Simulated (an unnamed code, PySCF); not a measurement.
Molecule: chloro(difluoro)methane, CHClF2, charge 0, multiplicity 1. SMILES: FC(F)Cl
Coordinates optimised at B3LYP-D3(BJ)/def2-TZVP (unnamed code):
```xyz
5

F     -0.9293     1.1547    -0.2887
C     -0.4772     0.0446     0.3178
F     -1.0941    -1.0146    -0.2314
Cl     1.2802    -0.0951     0.0818
H     -0.6909     0.0890     1.3835
```
Charge 0, spin multiplicity 1.


Wanted: enthalpy of formation at 298 K (from the atomisation energy, B3LYP-D3(BJ)/def2-TZVP harmonic zero-point and thermal terms from PySCF, and the atoms' enthalpies of formation in the G2/97 table; no spin-orbit terms, and no core term in the frozen-core levels), in kcal/mol. Valence correlation only, unless marked. Open shells are spin-unrestricted. Spin-orbit coupling is left out. No relativistic terms. The coupled-cluster limit lacks core correlation, which all-electron functionals hold. Basis-set limits of correlation are two-point, X^-3; Hartree-Fock from the larger set. [CCSD(T)-MP2]/basis is that difference in the basis named.

Measured: -115.4 kcal/mol (Active Thermochemical Tables 1.112 (ions: stationary electron), as tabulated in the package chemicals); it holds spin-orbit and relativistic effects, which these rows lack, and core correlation, which the frozen-core levels lack.

```
level                                                                             program  enthalpy of formation at 298 K (kcal/mol)  error against measurement
-------------------------------------------------------------------------  --------------  -----------------------------------------  -------------------------
HF/6-31G                                                                          unnamed                                       81.5                      196.9
revPBE-D3(BJ)/def2-TZVPD                                                  unnamed + dftd3                                     -118.5                       -3.1
revPBE-D4/def2-TZVPD                                                      unnamed + dftd4                                     -120.5                       -5.1
TPSSh-D3(BJ)/def2-TZVPD                                                     PySCF + dftd3                                     -115.5                       -0.1
r2SCANh/def2-TZVPD                                                                unnamed                                     -114.3                        1.1
r2SCAN0/def2-TZVPD                                                                unnamed                                     -105.5                        9.9
LC-wPBE/def2-TZVPD                                                                unnamed                                     -118.3                       -2.9
B2PLYP-D3(BJ)/def2-TZVPD                                                  unnamed + dftd3                                     -111.7                        3.7
RI-MP2/aug-cc-pV(T+d)Z                                                            unnamed                                     -126.7                      -11.3
CCSD/6-31G                                                                        unnamed                                      -12.1                      103.3
CCSD/aug-cc-pV(D+d)Z                                                              unnamed                                      -77.9                       37.5
CCSD(T)/aug-cc-pV(T+d)Z                                                           unnamed                                     -107.4                        8.0
CCSD(T)/cc-pV(T+d)Z                                                               unnamed                                     -103.0                       12.4
RI-MP2/CBS(cc-pV(T+d)Z,cc-pV(Q+d)Z)+[CCSD(T)-MP2]/cc-pV(D+d)Z                     unnamed                                     -119.4                       -4.0
RI-MP2/CBS(aug-cc-pV(T+d)Z,aug-cc-pV(Q+d)Z)+[CCSD(T)-MP2]/aug-cc-pV(T+d)Z         unnamed                                     -117.6                       -2.2
```
